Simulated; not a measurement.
The input, for the program:

```yaml
crystal:
  periodic: [false, false, false]
  atoms:
    - {symbol: Al, position_ang: [0.000000, 0.000000, -0.670195]}
    - {symbol: Al, position_ang: [0.000000, 0.000000, -3.030611]}
    - {symbol: H, position_ang: [0.000000, 0.000000, 3.700805]}
basis:
  gaussian: {orbitals: "6-31G*"}
magnetization: {spin_polarized: false, initial_magnetization: 3}
correlation: {active_space: {ras: {orbitals: [2, 3, 25], electrons: 27, max_holes: 2, max_particles: 2}, fixed_orbitals: true}}
accuracy: high
output: {forces: true}
```

```sh
$ dft run in.yaml --threads 1 --pin off --events-out ev --progress --plain --max-ram 2393MiB
```

**Question.** What does the program do with this input?

**Answer.** Stopped by an error. The settings were drawn as a stress test.
```
670 factors; integrals over basis functions are off by at most 3.1e-9 eV
mean field evaluation 1: about -13175.8396 eV, gradient 5.3e0 eV
mean field evaluation 2: about -13175.8562 eV, gradient 5.3e0 eV
mean field evaluation 4: about -13176.1288 eV, gradient 2.5e0 eV
mean field evaluation 8: about -13176.2412 eV, gradient 1.8e-1 eV
mean field evaluation 16: about -13176.2435 eV, gradient 1.9e-1 eV
mean field evaluation 32: about -13176.2453 eV, gradient 1.9e-8 eV
mean field evaluation 64: about -13176.2432 eV, gradient 5.6e-2 eV
mean field evaluation 96: about -13176.0503 eV, gradient 1.4e0 eV
mean field evaluation 128: about -13176.2306 eV, gradient 1.1e-5 eV
mean field -13176.24529245 eV, -484.2180833179 hartree, gradient 4.1e-8 eV, S^2 3.750000; 14 other end points of the search recorded, 0 dependent functions left out
reference -13176.24529245 eV, -484.2180833179 hartree; 15, 12 occupied and 25, 28 virtual orbitals, 670 factors
Error: 1 states are sought, and the space of determinants holds 0 states of this symmetry and spin
```

The run behind this (3 atoms in its input) lasted 9.5 s of wall time on one thread of Intel Xeon at 2.5 GHz. The host was shared, so the time is rough. The program was a development build.
